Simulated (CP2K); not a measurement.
**PM6 run of [SF3]+ (SMILES F[S+](F)F)**

Aim: the vertical ionisation energy of [SF3]+ at PM6, from 2 runs. 

The calculation is run with CP2K 2026.2.

3 further runs of the same task are left out: 3 that didn't finish.

### Step 1. The structure to begin with

The species is [SF3]+ (4 atoms), meant as a singlet with charge +1. As SMILES, `F[S+](F)F`. The shape is that of a PBE0-D4/def2-TZVP optimisation.

Bond lengths: F1–S2 1.503 Å, S2–F3 1.502 Å, S2–F4 1.503 Å. Angles: F1–S2–F3 99.6°, F1–S2–F4 99.6°, F3–S2–F4 99.6°.

### Step 2. The energy at PM6

molecule.pdb

```
HETATM    1 F    MOL A   1       0.623   0.191   1.168  1.00  0.00           F
HETATM    2 S    MOL A   1       0.433  -0.059  -0.302  1.00  0.00           S
HETATM    3 F    MOL A   1      -0.545  -1.197  -0.239  1.00  0.00           F
HETATM    4 F    MOL A   1      -0.510   1.065  -0.627  1.00  0.00           F
END
```

gas.inp

```
&GLOBAL
  PROJECT gas
  RUN_TYPE ENERGY
  PRINT_LEVEL MEDIUM
&END

&FORCE_EVAL
  METHOD Quickstep
  &DFT
    CHARGE 1
    MULTIPLICITY 1
    &QS
      METHOD PM6
      EPS_DEFAULT 1.0E-10
      &SE
        &COULOMB
          CUTOFF [angstrom] 50
          RC_RANGE [angstrom] 0
        &END
        &EXCHANGE
          CUTOFF [angstrom] 50
          RC_RANGE [angstrom] 0
        &END
      &END
    &END
    &POISSON
      PERIODIC NONE
      POISSON_SOLVER ANALYTIC
    &END
    &SCF
      SCF_GUESS ATOMIC
      EPS_SCF 1.0E-07
      MAX_SCF 150
      &DIAGONALIZATION
        ALGORITHM STANDARD
      &END
      &MIXING
        METHOD DIRECT_P_MIXING
        ALPHA 0.4
      &END
    &END
    &PRINT
      &MOMENTS
        PERIODIC F
        REFERENCE COM
        MAX_MOMENT 1
      &END
      &MO ON
        ENERGIES T
        OCCUPATION_NUMBERS T
        NDIGITS 6
        &EACH
          QS_SCF 0
        &END
        ADD_LAST NUMERIC
      &END
      &HIRSHFELD OFF
      &END
    &END
  &END
  &SUBSYS
    &CELL
      ABC [angstrom] 11.2 12.3 11.8
      PERIODIC NONE
    &END
    &TOPOLOGY
      COORD_FILE_NAME molecule.pdb
      COORD_FILE_FORMAT PDB
      CONN_FILE_FORMAT OFF
      &CENTER_COORDINATES
      &END
    &END
  &END
&END
```

Command:

```sh
$ OMP_NUM_THREADS=1 cp2k.psmp gas.inp > gas.out
```

The program printed:

```text
CP2K| version string:                                       CP2K version 2026.2
[...]
 GLOBAL| Method name                                                        CP2K
[...]
 GLOBAL| Run type                                                         ENERGY
[...]
                             - Atoms:                                          4
[...]
                             - Spherical basis functions:                     21
[...]
 Number of electrons:                                                         26
[...]
     1 P_Mix/Diag. 0.40E+00    0.0     1.17309350       -54.6396703842 -5.46E+01
[...]
    21 DIIS/Diag.  0.76E-07    0.0     0.00000008       -58.0036503966 -6.32E-13
  *** SCF run converged in    21 steps ***
  Core-core repulsion energy [eV]:                           1740.67716149467742
  Core Hamiltonian energy [eV]:                             -2607.26586617755765
  Two-electron integral energy [eV]:                        -1423.54178268237320
  Electronic energy [eV]:                                   -3319.03675751874425
  Total energy [eV]:                                        -1578.35959602406660
  Atomic reference energy [eV]:                              1581.55259138590691
  Heat of formation [kcal/mol]:                                73.63222810261678
[...]
 SE_DIPOLE| Moment [Debye]         -2.53184231       0.34675762       1.76797030
 SE_DIPOLE| Derivative [a.u.]       0.00000000       0.00000000       0.00000000
 ENERGY| Total FORCE_EVAL ( QS ) energy [hartree]            -58.003650396625368
[...]
```

It took 0.28 s on 1 thread of Arm Neoverse V1, shared host.

### Step 3. Doublet [SF3]2+

molecule.pdb is that of step 2.

mol.inp

```
&GLOBAL
    PROJECT_NAME mol
    RUN_TYPE ENERGY
    PRINT_LEVEL MEDIUM
&END

&FORCE_EVAL
    METHOD QUICKSTEP
    &DFT
        CHARGE 2
        MULTIPLICITY 2
        SPIN_POLARIZED T
        &QS
            METHOD PM6
            EPS_DEFAULT 1.0E-10
            &SE
                &COULOMB
                    CUTOFF [angstrom] 50
                    RC_RANGE [angstrom] 0
                &END
                &EXCHANGE
                    CUTOFF [angstrom] 50
                    RC_RANGE [angstrom] 0
                &END
            &END
        &END
        &POISSON
            PERIODIC NONE
            POISSON_SOLVER ANALYTIC
        &END
        &SCF
            SCF_GUESS ATOMIC
            EPS_SCF 1.0E-07
            MAX_SCF 150
            &DIAGONALIZATION
                ALGORITHM STANDARD
            &END
            &MIXING
                METHOD DIRECT_P_MIXING
                ALPHA 0.4
            &END
        &END
        &PRINT
            &MOMENTS
                PERIODIC F
                REFERENCE COM
                MAX_MOMENT 1
            &END
            &MO ON
                ENERGIES T
                OCCUPATION_NUMBERS T
                NDIGITS 6
                &EACH
                    QS_SCF 0
                &END
                ADD_LAST NUMERIC
            &END
            &HIRSHFELD OFF
            &END
        &END
    &END
    &SUBSYS
        &CELL
            ABC [angstrom] 11.2 12.3 11.8
            PERIODIC NONE
        &END
        &TOPOLOGY
            COORD_FILE_NAME molecule.pdb
            COORD_FILE_FORMAT PDB
            CONN_FILE_FORMAT OFF
            &CENTER_COORDINATES
            &END
        &END
    &END
&END
```

Command:

```sh
$ OMP_NUM_THREADS=1 cp2k.psmp -i mol.inp -o mol.out
```

The program printed:

```text
CP2K| version string:                                       CP2K version 2026.2
[...]
 GLOBAL| Method name                                                        CP2K
[...]
 GLOBAL| Run type                                                         ENERGY
[...]
                             - Atoms:                                          4
[...]
                             - Spherical basis functions:                     21
[...]
 Number of electrons:                                                         13
[...]
     1 P_Mix/Diag. 0.40E+00    0.0     0.60339524       -53.6169787908 -5.36E+01
[...]
    19 DIIS/Diag.  0.10E-06    0.0     0.00000007       -57.3792355685 -3.27E-13
  *** SCF run converged in    19 steps ***
  Core-core repulsion energy [eV]:                           1740.67716149467742
  Core Hamiltonian energy [eV]:                             -2553.03732191603103
  Two-electron integral energy [eV]:                        -1498.01648805651098
  Electronic energy [eV]:                                   -3302.04556594428686
  Total energy [eV]:                                        -1561.36840444960899
  Atomic reference energy [eV]:                              1581.55259138590691
  Heat of formation [kcal/mol]:                               465.45844517067633
[...]
 SE_DIPOLE| Moment [Debye]         -4.79544899       0.65383209       3.34630952
 SE_DIPOLE| Derivative [a.u.]       0.00000000       0.00000000       0.00000000
 ENERGY| Total FORCE_EVAL ( QS ) energy [hartree]            -57.379235568477483
[...]
```

Wall time 0.3 s (1 thread of Arm Neoverse V1, shared host).

### Step 4. Results

Level: PM6.

| quantity | value |
| --- | --- |
| singlet [SF3]+: total energy | -58.00365 Eh |
| singlet [SF3]+: HOMO energy | -17.34 eV |
| singlet [SF3]+: heat of formation | 73.6 kcal/mol |
| doublet [SF3]2+: total energy | -57.37924 Eh |
| doublet [SF3]2+: HOMO energy (highest over α and β) | -25.54 eV |
| doublet [SF3]2+: heat of formation | 465.5 kcal/mol |
| vertical ionisation energy (to the doublet dication) | 16.991 eV |

**Reading.** Removing an electron at fixed nuclei costs 16.99 eV (1639 kJ/mol).
